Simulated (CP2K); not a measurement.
# C5H10 (1-pentene) at AM1

Aim: the energy change on altering one bond length of C5H10 (1-pentene) at AM1, from 2 runs. 

The calculation is run with CP2K 2026.2.

5 further runs of the same task are left out: 3 that didn't finish, 2 set aside as unsound or not needed.

## (1) Starting point

C5H10 has 15 atoms, charge 0, and is taken as a singlet. SMILES: `C=CCCC`. Geometry: relaxed at PBE0-D4/def2-TZVP. This is one conformer, not always the lowest.

Bond lengths: C1–C2 1.326 Å, C2–C3 1.492 Å, C3–C4 1.529 Å, C4–C5 1.519 Å, C1–H6 1.084 Å, C1–H7 1.086 Å, C2–H8 1.090 Å, C3–H9 1.097 Å, C3–H10 1.095 Å, C4–H11 1.095 Å, C4–H12 1.096 Å, C5–H13 1.094 Å, C5–H14 1.092 Å, C5–H15 1.092 Å. Some angles: C1–C2–C3 125.5°, C2–C3–C4 113.0°, C3–C4–C5 113.2°, C1–C2–H8 118.8°, C3–C2–H8 115.7°, C2–C1–H6 121.7°, C2–C1–H7 121.3°, C2–C3–H9 108.9°, C2–C3–H10 109.6°, C4–C3–H9 108.6°.

## (2) A single-point energy at AM1

molecule.xyz reads:

```xyz
15

C     -0.465800     1.494900     1.641300
C     -0.106700     0.249500     1.363600
C      0.933300    -0.151100     0.371600
C      0.382800    -1.036500    -0.747200
C     -0.616700    -0.321100    -1.638900
H     -1.232300     1.716600     2.374900
H      0.000400     2.340800     1.144800
H     -0.605200    -0.569000     1.882700
H      1.728400    -0.698400     0.892300
H      1.394800     0.744600    -0.058300
H      1.219900    -1.402800    -1.349900
H     -0.084500    -1.923400    -0.303900
H     -0.157700     0.545800    -2.123100
H     -1.472200     0.041100    -1.064100
H     -0.992400    -0.981000    -2.424100
```

molecule.inp reads:

```
&FORCE_EVAL
 METHOD QS
 &DFT
  CHARGE 0
  MULTIPLICITY 1
  &QS
   METHOD AM1
   EPS_DEFAULT 1.0E-10
   &SE
    &COULOMB
     CUTOFF [angstrom] 50
     RC_RANGE [angstrom] 0
    &END COULOMB
    &EXCHANGE
     CUTOFF [angstrom] 50
     RC_RANGE [angstrom] 0
    &END EXCHANGE
   &END SE
  &END QS
  &POISSON
   PERIODIC NONE
   POISSON_SOLVER ANALYTIC
  &END POISSON
  &SCF
   SCF_GUESS ATOMIC
   EPS_SCF 1.0E-06
   MAX_SCF 30
   &OT ON
    MINIMIZER DIIS
    PRECONDITIONER FULL_SINGLE_INVERSE
   &END OT
   &OUTER_SCF
    EPS_SCF 1.0E-06
    MAX_SCF 5
   &END OUTER_SCF
  &END SCF
  &PRINT
   &MOMENTS
    PERIODIC F
    REFERENCE COM
    MAX_MOMENT 1
   &END MOMENTS
   &MO_CUBES
    NLUMO 3
    NHOMO -1
    WRITE_CUBE F
   &END MO_CUBES
   &HIRSHFELD OFF
   &END HIRSHFELD
  &END PRINT
 &END DFT
 &SUBSYS
  &CELL
   ABC [angstrom] 13.2 14.3 14.8
   PERIODIC NONE
  &END CELL
  &TOPOLOGY
   COORD_FILE_NAME molecule.xyz
   COORD_FILE_FORMAT XYZ
   &CENTER_COORDINATES
   &END CENTER_COORDINATES
  &END TOPOLOGY
 &END SUBSYS
&END FORCE_EVAL

&GLOBAL
 PROJECT_NAME molecule
 RUN_TYPE ENERGY
 PRINT_LEVEL MEDIUM
&END GLOBAL
```

The run is started by

```bash
OMP_NUM_THREADS=1 cp2k.psmp -i molecule.inp > molecule.out 2>&1
```

Output:

```text
CP2K| version string:                                       CP2K version 2026.2
[...]
 GLOBAL| Method name                                                        CP2K
[...]
 GLOBAL| Run type                                                         ENERGY
[...]
                             - Atoms:                                         15
[...]
                             - Spherical basis functions:                     30
[...]
 Number of electrons:                                                         30
[...]
     1 OT DIIS     0.80E-01    0.0     0.26161823       -21.2449696668 -2.12E+01
[...]
    16 OT DIIS     0.80E-01    0.0     0.00000087       -28.5845330630 -6.74E-11
  *** SCF run converged in    16 steps ***
  Core-core repulsion energy [eV]:                           2315.10710521838109
  Core Hamiltonian energy [eV]:                             -1173.26429980197031
  Two-electron integral energy [eV]:                        -3839.33501390777383
  Electronic energy [eV]:                                   -3092.93180675585700
  Total energy [eV]:                                         -777.82470153747624
  Atomic reference energy [eV]:                               777.68925973241585
  Heat of formation [kcal/mol]:                                -3.12336247149659
[...]
 SE_DIPOLE| Moment [Debye]         -0.07019971       0.14685594       0.11558119
 SE_DIPOLE| Derivative [a.u.]       0.00000000       0.00000000       0.00000000
 *** WARNING in qs_scf_post_se.F:140 :: Printing of MO cube files not ***
 *** implemented for Semi-Empirical method.                           ***
 ENERGY| Total FORCE_EVAL ( QS ) energy [hartree]            -28.584533062991120
[...]
```

Run time: 0.62 s. Hardware: 1 thread of Arm Neoverse V1, shared host.

## (3) The distorted shape at the same level

Edit molecule.xyz of step 2 so:

```diff
@@ -2,3 +2,3 @@
 
-C     -0.465800     1.494900     1.641300
+C     -0.519669     1.681723     1.682958
 C     -0.106700     0.249500     1.363600
@@ -7,4 +7,4 @@
 C     -0.616700    -0.321100    -1.638900
-H     -1.232300     1.716600     2.374900
-H      0.000400     2.340800     1.144800
+H     -1.286169     1.903423     2.416558
+H     -0.053469     2.527623     1.186458
 H     -0.605200    -0.569000     1.882700
```

qs.inp reads:

```
&GLOBAL
  PROJECT_NAME qs
  RUN_TYPE ENERGY
  PRINT_LEVEL MEDIUM
&END GLOBAL
&FORCE_EVAL
  METHOD QUICKSTEP
  &DFT
    &QS
      METHOD AM1
      EPS_DEFAULT 1.0E-10
      &SE
        &COULOMB
          CUTOFF [angstrom] 50
          RC_RANGE [angstrom] 0
        &END COULOMB
        &EXCHANGE
          CUTOFF [angstrom] 50
          RC_RANGE [angstrom] 0
        &END EXCHANGE
      &END SE
    &END QS
    &POISSON
      PERIODIC NONE
      POISSON_SOLVER ANALYTIC
    &END POISSON
    # SCF settings
    &SCF
      SCF_GUESS ATOMIC
      EPS_SCF 1.0E-06
      MAX_SCF 30
      &OT
        MINIMIZER DIIS
        PRECONDITIONER FULL_SINGLE_INVERSE
      &END OT
      &OUTER_SCF
        EPS_SCF 1.0E-06
        MAX_SCF 5
      &END OUTER_SCF
    &END SCF
    # extra output
    &PRINT
      &MOMENTS
        PERIODIC F
        REFERENCE COM
        MAX_MOMENT 1
      &END MOMENTS
      &MO_CUBES
        NLUMO 3
        NHOMO -1
        WRITE_CUBE F
      &END MO_CUBES
      &HIRSHFELD OFF
      &END HIRSHFELD
    &END PRINT
  &END DFT
  # atoms, cell and kinds
  &SUBSYS
    &CELL
      ABC 13.2 14.5 14.8
      PERIODIC NONE
    &END CELL
    &TOPOLOGY
      COORD_FILE_NAME molecule.xyz
      COORD_FILE_FORMAT XYZ
      &CENTER_COORDINATES
      &END CENTER_COORDINATES
    &END TOPOLOGY
  &END SUBSYS
&END FORCE_EVAL
```

The run is started by

```bash
OMP_NUM_THREADS=1 cp2k.psmp qs.inp > qs.out
```

Output:

```text
CP2K| version string:                                       CP2K version 2026.2
[...]
 GLOBAL| Method name                                                        CP2K
[...]
 GLOBAL| Run type                                                         ENERGY
[...]
                             - Atoms:                                         15
[...]
                             - Spherical basis functions:                     30
[...]
 Number of electrons:                                                         30
[...]
     1 OT DIIS     0.80E-01    0.0     0.25927231       -21.3328740829 -2.13E+01
[...]
    18 OT DIIS     0.80E-01    0.0     0.00000082       -28.5447968120 -1.06E-10
  *** SCF run converged in    18 steps ***
  Core-core repulsion energy [eV]:                           2278.32619578412778
  Core Hamiltonian energy [eV]:                             -1170.41319714029601
  Two-electron integral energy [eV]:                        -3769.31284360276868
  Electronic energy [eV]:                                   -3055.06961894168035
  Total energy [eV]:                                         -776.74342315755280
  Atomic reference energy [eV]:                               777.68925973241585
  Heat of formation [kcal/mol]:                                21.81151130391257
[...]
 SE_DIPOLE| Moment [Debye]         -0.09894070       0.18611491       0.15207867
 SE_DIPOLE| Derivative [a.u.]       0.00000000       0.00000000       0.00000000
 *** WARNING in qs_scf_post_se.F:140 :: Printing of MO cube files not ***
 *** implemented for Semi-Empirical method.                           ***
 ENERGY| Total FORCE_EVAL ( QS ) energy [hartree]            -28.544796811956502
[...]
```

It took 0.66 s on 1 thread of Arm Neoverse V1, shared host.

## (4) What came out

Level: AM1.

```
                                                         quantity          value
                                        first shape: total energy   -28.58453 Eh
                                       first shape: dipole moment         0.20 D
                                   first shape: heat of formation  -3.1 kcal/mol
                                    distorted shape: total energy   -28.54480 Eh
                                   distorted shape: dipole moment         0.26 D
                               distorted shape: heat of formation  21.8 kcal/mol
energy change with the C1–C2 bond stretched from 1.326 to 1.524 Å       1.081 eV
```

**Reading.** With the C1–C2 bond stretched from 1.326 to 1.524 Å the energy rises by 1.08 eV (104 kJ/mol). The first shape isn't relaxed at this level, so the change isn't measured from a minimum.
